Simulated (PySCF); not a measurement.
Gas-phase reaction: CH2Cl2 + 2 t-C2H2Cl2 = 3 CHCl2 + C2H3 (vinyl)

Computed with PySCF and rigid-rotor harmonic-oscillator thermochemistry at 1 bar. † marks an energy on the PBE0/def2-TZVP geometry and frequencies; other levels use their own. Open shells (unrestricted): CHCl2 (multiplicity 2), C2H3 (vinyl) (multiplicity 2); the rest are closed-shell singlets. CHCl2: computed as isolated molecules; such fragments, hydroxides, amides, oligomers or adducts are transient or little studied in the gas.

PBE/def2-SVP gives ΔH°(298 K) = 627 kJ.

Question: What do PBE/def2-TZVP†, ωB97X-V/def2-TZVP†, ωB97M-V/def2-TZVP† give?

Answer: PBE/def2-TZVP†: 611 kJ; ωB97X-V/def2-TZVP†: 634 kJ; ωB97M-V/def2-TZVP†: 648 kJ. For scale, ΔH°(298 K) is 627 kJ at this level, 648 kJ at ωB97M-V/def2-TZVP†, and runs from 574 to 774 kJ over the 14 levels computed († marks an energy on the PBE0/def2-TZVP geometry).
